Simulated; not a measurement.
Basis-set extrapolation for `OC(F)(F)F` (PBE0-D4/def2-TZVP geometry, frozen core). Multiplicity 1, RHF reference.

|  | def2-TZVPP | def2-QZVPP |
| --- | --- | --- |
| HF | -411.837647 | -411.855516 |
| MP2 correlation | -1.136137 | -1.239114 |
| CCSD(T) correlation | -1.176852 | not run |

Energies in hartree. Use E(X) = E(∞) + A·exp(−7.88·√X) for Hartree–Fock and E(X) = E(∞) + B·X^(−2.97) for correlation, with X = 3 and 4, and add CCSD(T) minus MP2 of the smaller set to the MP2 limit.

Task: What is the CCSD(T) energy at the basis-set limit?

Result: HF limit: -411.855516 + (-0.017869) × 0.13774 = -411.85798. MP2 limit: -1.239114 + (-0.102977) × 0.74074 = -1.31539. Higher-order term: -1.176852 − (-1.136137) = -0.04072. Total: -413.21409 hartree, 524.0 kJ/mol below CCSD(T)/def2-TZVPP.

Wall times of runs on this molecule (6 atoms): PBE0-D4/def2-TZVPP single point, 1.6 s; PBE0-D4/def2-TZVP vibrational analysis, 60 s. They ran on 2 threads (processor not recorded). The program was a development build.
